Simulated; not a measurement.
The multiplicity was assumed; other spin states weren't computed.

B3LYP has the VWN-RPA correlation part, as in Gaussian. 

FeH12O6 (charge +2), start 2 (charge 2, multiplicity 5)

The numbers are results of B3LYP-D3(BJ)/def2-TZVP // r2SCAN-D4/def2-SVP, not measurements.

| Quantity | Value |
|---|---|
| highest occupied spin orbital | -14.09 eV |
| charge on the central atom (Mulliken) | 1.05 e |
| total energy | -1722.1271 Ha |
| cost | about 4 core-minutes (a rough figure) |

```xyz
19

Fe     0.0003    -0.0009     0.0011
O      2.1313    -0.0464    -0.0036
H      2.7175     0.7271    -0.0040
H      2.7117    -0.8242    -0.0025
O      0.0260     2.1026    -0.0013
H     -0.0156     2.6863     0.7738
H     -0.0174     2.6829    -0.7788
O      0.0015     0.0010     2.1293
H      0.7476     0.2075     2.7145
H     -0.7449    -0.2045     2.7146
O     -2.1309     0.0471     0.0022
H     -2.7091     0.8266     0.0040
H     -2.7193    -0.7248     0.0022
O     -0.0256    -2.1040     0.0011
H      0.0171    -2.6868     0.7768
H      0.0162    -2.6854    -0.7757
O     -0.0020    -0.0008    -2.1277
H      0.7453     0.2005    -2.7132
H     -0.7494    -0.2037    -2.7126
```
Charge +2, spin multiplicity 5.
